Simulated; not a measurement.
A nudged elastic band was laid between two geometries of C₃H₄FN (9 atoms, charge 0, multiplicity 1).

All numbers below come from RKS B3LYP-D4/def2-SVP.

| Property | Result |
| --- | --- |
| movable images | 9 |
| climbing image | yes |
| spring | 5.0 eV/Å² |
| optimiser | quadratic models (default) |
| start path | IDPP |
| force threshold | 0.05 eV/Å |
| iteration limit | 27 |
| end points | relaxed |

Image 0:

```xyz
9
Properties=species:S:1:pos:R:3
C 0.036 -1.172 -0.591
C 0.572 0.088 -0.001
F 1.921 0.124 0.141
C -0.146 1.116 0.420
N -0.820 2.122 0.648
H -1.058 -1.129 -0.683
H 0.303 -2.043 0.032
H 0.463 -1.335 -1.595
H -1.183 2.182 1.611
```

Image 10:

```xyz
9
Properties=species:S:1:pos:R:3
C -0.036 -1.227 -0.467
C 0.429 -0.087 0.375
F 1.279 -0.426 1.378
C 0.054 1.176 0.250
N -0.176 2.362 0.010
H -0.559 -1.980 0.148
H 0.823 -1.725 -0.947
H -0.721 -0.881 -1.254
H -1.005 2.741 0.490
```

What changes between the two ends?

No bond is made or broken. The dihedral H6–C1–C2–F3 goes from -180 to 59°. The two ends are copies of one structure, up to a mirror image or an exchange of like atoms.

Give the energies along the band, and the barrier.

The forces met the threshold. The highest image is number 5 of 0 to 10, 9.8 kJ/mol above the ends, which have the same energy within 2 meV. A vibrational analysis at the climbing image gives one clearly imaginary mode, 205i cm⁻¹: a first-order saddle point.

```
image  path coordinate (Å)  energy (kJ/mol)  dihedral H6–C1–C2–F3 (°)
    0                 0.00              0.0                      -180
    1                 0.32              0.9                       169
    2                 0.63              3.3                       157
    3                 0.95              6.4                       145
    4                 1.27              8.9                       132
    5                 1.59              9.8                       118
    6                 1.90              8.7                       105
    7                 2.21              6.1                        92
    8                 2.52              3.0                        81
    9                 2.83              0.8                        70
   10                 3.14              0.0                        59
```

What is the geometry of the highest image?


```xyz
9
Properties=species:S:1:pos:R:3:forces:R:3
C -0.036 -1.232 -0.468 -0.01 0.02 0.00
C 0.515 -0.032 0.247 0.01 -0.01 0.02
F 1.637 -0.257 0.983 0.00 0.00 0.00
C -0.005 1.183 0.254 0.02 0.01 -0.02
N -0.415 2.336 0.106 -0.01 -0.01 0.01
H -1.053 -1.494 -0.135 0.00 -0.01 0.00
H 0.622 -2.084 -0.245 0.00 -0.01 0.00
H -0.058 -1.094 -1.561 0.00 0.00 0.00
H -1.119 2.628 0.800 0.00 0.00 0.00
```

What are the harmonic wavenumbers there?

205i, 186, 294, 402, 440, 650, 773, 800, 970, 1032, 1086, 1246, 1390, 1397, 1445, 1469, 2149, 3033, 3104, 3139, 3390 cm⁻¹.

Run time: 8.5 min on 1 thread of Intel(R) Xeon(R) Processor @ 2.50GHz (Skylake/Cascade Lake), with other jobs on the host, peak memory 0.19 GiB.
